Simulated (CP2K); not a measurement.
**BH2ClO (SMILES OBCl): PM6**

Aim: the vertical singlet–triplet gap of BH2ClO at PM6, from 2 runs. 

Program for the calculation: CP2K 2026.2.

5 further runs of the same task are left out: 2 that didn't finish, 3 set aside as unsound or not needed.

## 1. The system as given

The species is BH2ClO (5 atoms), meant as a singlet with charge 0. As SMILES, `OBCl`. The shape is that of a PBE0-D4/def2-TZVP optimisation. This is one conformer, not always the lowest.

Bond lengths: O1–B2 1.340 Å, B2–Cl3 1.766 Å, O1–H4 0.963 Å, B2–H5 1.189 Å. Angles: O1–B2–Cl3 121.1°, O1–B2–H5 119.8°, Cl3–B2–H5 119.2°, B2–O1–H4 113.9°.

## 2. The energy at PM6

The input, molecule.pdb:

```
HETATM    1 O    MOL A   1      -0.863  -0.619  -0.003  1.00  0.00           O
HETATM    2 B    MOL A   1       0.379  -0.137   0.138  1.00  0.00           B
HETATM    3 Cl   MOL A   1       0.789   1.496  -0.395  1.00  0.00          CL
HETATM    4 H    MOL A   1      -1.478   0.001  -0.410  1.00  0.00           H
HETATM    5 H    MOL A   1       1.223  -0.815   0.629  1.00  0.00           H
END
```

The input, mol.inp:

```
&GLOBAL
  PROJECT mol
  RUN_TYPE ENERGY
  PRINT_LEVEL MEDIUM
&END GLOBAL
&FORCE_EVAL
  METHOD Quickstep
  &DFT
    ! Quickstep
    &QS
      METHOD PM6
      EPS_DEFAULT 1.0E-10
      &SE
        &COULOMB
          CUTOFF [angstrom] 50
          RC_RANGE [angstrom] 0
        &END COULOMB
        &EXCHANGE
          CUTOFF [angstrom] 50
          RC_RANGE [angstrom] 0
        &END EXCHANGE
      &END SE
    &END QS
    ! isolated system
    &POISSON
      PERIODIC NONE
      POISSON_SOLVER ANALYTIC
    &END POISSON
    &SCF
      SCF_GUESS ATOMIC
      EPS_SCF 1.0E-07
      MAX_SCF 150
      ADDED_MOS 4
      &DIAGONALIZATION
        ALGORITHM STANDARD
      &END DIAGONALIZATION
      &MIXING
        METHOD DIRECT_P_MIXING
        ALPHA 0.4
      &END MIXING
    &END SCF
    &PRINT
      &MOMENTS
        PERIODIC F
        REFERENCE COM
        MAX_MOMENT 1
      &END MOMENTS
      &MO ON
        ENERGIES T
        OCCUPATION_NUMBERS T
        NDIGITS 6
        &EACH
          QS_SCF 0
        &END EACH
        ADD_LAST NUMERIC
      &END MO
      &HIRSHFELD OFF
      &END HIRSHFELD
    &END PRINT
  &END DFT
  &SUBSYS
    ! box in angstrom
    &CELL
      ABC 10.7 10.3 9
      PERIODIC NONE
    &END CELL
    &TOPOLOGY
      COORD_FILE_NAME molecule.pdb
      COORD_FILE_FORMAT PDB
      CONN_FILE_FORMAT OFF
      &CENTER_COORDINATES
      &END CENTER_COORDINATES
    &END TOPOLOGY
  &END SUBSYS
&END FORCE_EVAL
```

Command:

```sh
OMP_NUM_THREADS=1 cp2k.psmp mol.inp > mol.out
```

What it wrote:

```text
CP2K| version string:                                       CP2K version 2026.2
[...]
 GLOBAL| Method name                                                        CP2K
[...]
 GLOBAL| Run type                                                         ENERGY
[...]
                             - Atoms:                                          5
[...]
                             - Spherical basis functions:                     19
[...]
 Number of electrons:                                                         18
[...]
     1 P_Mix/Diag. 0.40E+00    0.0     0.77297867       -20.1251953770 -2.01E+01
[...]
    19 DIIS/Diag.  0.66E-07    0.0     0.00000009       -23.1862080647 -9.59E-14
  *** SCF run converged in    19 steps ***
  Core-core repulsion energy [eV]:                            691.58497552837594
  Core Hamiltonian energy [eV]:                             -1026.95261987158392
  Two-electron integral energy [eV]:                         -591.12232696450189
  Electronic energy [eV]:                                   -1322.51378335383470
  Total energy [eV]:                                         -630.92880782545899
  Atomic reference energy [eV]:                               626.31026300126587
  Heat of formation [kcal/mol]:                              -106.50618227053796
[...]
 SE_DIPOLE| Moment [Debye]          1.04545110       0.34531787       0.14150285
 SE_DIPOLE| Derivative [a.u.]       0.00000000       0.00000000       0.00000000
 ENERGY| Total FORCE_EVAL ( QS ) energy [hartree]            -23.186208064660530
[...]
```

Wall time 0.22 s (1 thread of Arm Neoverse V2, shared host).

## 3. The triplet

molecule.pdb is that of step 2.

The input, job.inp:

```
&GLOBAL
   PROJECT job
   RUN_TYPE ENERGY
   PRINT_LEVEL MEDIUM
&END GLOBAL
&FORCE_EVAL
   METHOD Quickstep
   &DFT
      MULTIPLICITY 3
      LSD T
      &QS
         METHOD PM6
         EPS_DEFAULT 1.0E-10
         &SE
            &COULOMB
               CUTOFF [angstrom] 50
               RC_RANGE [angstrom] 0
            &END COULOMB
            &EXCHANGE
               CUTOFF [angstrom] 50
               RC_RANGE [angstrom] 0
            &END EXCHANGE
         &END SE
      &END QS
      &POISSON
         PERIODIC NONE
         POISSON_SOLVER ANALYTIC
      &END POISSON
      &SCF
         SCF_GUESS ATOMIC
         EPS_SCF 1.0E-07
         MAX_SCF 150
         ADDED_MOS 4
         &DIAGONALIZATION
            ALGORITHM STANDARD
         &END DIAGONALIZATION
         &MIXING
            METHOD DIRECT_P_MIXING
            ALPHA 0.4
         &END MIXING
      &END SCF
      &PRINT
         &MOMENTS
            PERIODIC F
            REFERENCE COM
            MAX_MOMENT 1
         &END MOMENTS
         &MO ON
            ENERGIES T
            OCCUPATION_NUMBERS T
            NDIGITS 6
            &EACH
               QS_SCF 0
            &END EACH
            ADD_LAST NUMERIC
         &END MO
         &HIRSHFELD OFF
         &END HIRSHFELD
      &END PRINT
   &END DFT
   &SUBSYS
      &CELL
         ABC 10.7 10.3 9
         PERIODIC NONE
      &END CELL
      &TOPOLOGY
         COORD_FILE_NAME molecule.pdb
         COORD_FILE_FORMAT PDB
         CONN_FILE_FORMAT OFF
         &CENTER_COORDINATES
         &END CENTER_COORDINATES
      &END TOPOLOGY
   &END SUBSYS
&END FORCE_EVAL
```

Command:

```sh
OMP_NUM_THREADS=1 cp2k.psmp -i job.inp -o job.out
```

What it wrote:

```text
CP2K| version string:                                       CP2K version 2026.2
[...]
 GLOBAL| Method name                                                        CP2K
[...]
 GLOBAL| Run type                                                         ENERGY
[...]
                             - Atoms:                                          5
[...]
                             - Spherical basis functions:                     19
[...]
 Number of electrons:                                                         10
[...]
     1 P_Mix/Diag. 0.40E+00    0.0     0.56560057       -20.1251953770 -2.01E+01
[...]
    49 DIIS/Diag.  0.74E-07    0.0     0.00000010       -23.0287074511 -3.20E-14
  *** SCF run converged in    49 steps ***
  Core-core repulsion energy [eV]:                            691.58497552837594
  Core Hamiltonian energy [eV]:                             -1003.29100132124722
  Two-electron integral energy [eV]:                         -629.87394475693873
  Electronic energy [eV]:                                   -1318.22797369971659
  Total energy [eV]:                                         -626.64299817134065
  Atomic reference energy [eV]:                               626.31026300126587
  Heat of formation [kcal/mol]:                                -7.67305591279961
[...]
 SE_DIPOLE| Moment [Debye]          0.11991604      -2.37280836       0.96456481
 SE_DIPOLE| Derivative [a.u.]       0.00000000       0.00000000       0.00000000
 ENERGY| Total FORCE_EVAL ( QS ) energy [hartree]            -23.028707451067678
[...]
```

Wall time 0.3 s (1 thread of Arm Neoverse V2, shared host).

## 4. What came out

Level: PM6.

```
                                        quantity            value
                           singlet: total energy     -23.18621 Eh
                          singlet: dipole moment           1.11 D
                            singlet: HOMO energy        -11.20 eV
                            singlet: LUMO energy          0.29 eV
                          singlet: HOMO–LUMO gap         11.48 eV
                      singlet: heat of formation  -106.5 kcal/mol
                           triplet: total energy     -23.02871 Eh
                          triplet: dipole moment           2.56 D
     triplet: HOMO energy (highest over α and β)         -6.91 eV
      triplet: LUMO energy (lowest over α and β)         -3.95 eV
                      triplet: heat of formation    -7.7 kcal/mol
vertical energy of the triplet above the singlet         4.286 eV
```

**Reading.** At this shape the triplet lies 4.29 eV (414 kJ/mol) above the singlet.
